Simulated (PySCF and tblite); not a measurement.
The numbers below are computed, except where a source is named.
ethanol, C2H6O, numbered as in [CH3:1][CH2:2][OH:3].

Geometries PBE0-D3(BJ)/def2-SVP; weights from B3LYP-D3(BJ)/def2-TZVP (IEF-PCM, chloroform) energies and GFN2-xTB thermal corrections, with symmetry numbers and mirror pairs. Conformers within 3 kcal/mol (GFN2-xTB free energy) were kept, 8 at most. GIAO shieldings: PBE0/pcSseg-1 (IEF-PCM, chloroform). Shifts are against TMS (¹H), TMS (¹³C) at the same level. Programs: PySCF with density fitting and tblite.

Torsions listed: C1–C2–O3–H3. Of a mirror pair one member is shown.

```
conformer  shape   symmetry  E(GFN2) kcal/mol  E(DFT) kcal/mol
        1   -60°  C1 (pair)              0.00             0.00
        2  -179°         Cs              1.53             0.17
```

Question: How much do the weights at 298.15 K and the averaged shift of C1 depend on how the conformers are weighted?

Answer: 
```json
{"weighting": "DFT energy with thermal terms, symmetry and mirror images (full scheme)", "1 (%)": "64", "2 (%)": "36", "δ (ppm)": "20.8", "rms dipole (D)": "1.92"}
{"weighting": "DFT energy with symmetry and mirror images", "1 (%)": "73", "2 (%)": "27", "δ (ppm)": "21.0", "rms dipole (D)": "1.92"}
{"weighting": "bare DFT energy", "1 (%)": "57", "2 (%)": "43", "δ (ppm)": "20.6", "rms dipole (D)": "1.91"}
{"weighting": "GFN2-xTB energy with symmetry and mirror images", "1 (%)": "96", "2 (%)": "4", "δ (ppm)": "21.6", "rms dipole (D)": "1.94"}
{"weighting": "GFN2-xTB free energy", "1 (%)": "95", "2 (%)": "5", "δ (ppm)": "21.6", "rms dipole (D)": "1.94"}
{"weighting": "leading conformer alone", "1 (%)": "100", "2 (%)": "0", "δ (ppm)": "21.7", "rms dipole (D)": "1.95"}
{"weighting": "equal weights", "1 (%)": "50", "2 (%)": "50", "δ (ppm)": "20.4", "rms dipole (D)": "1.91"}
{"weighting": "full scheme, search stopped after three starts", "1 (%)": "100", "2 (%)": "0", "δ (ppm)": "21.7", "rms dipole (D)": "1.95"}
```

The largest departure from the full scheme, 1.0 ppm, comes with: leading conformer alone.

Timing: the calculation behind this (9 atoms in its input) took 33 s on one thread of Intel Xeon at 2.6 GHz. The host was shared with other jobs, which can slow a run.
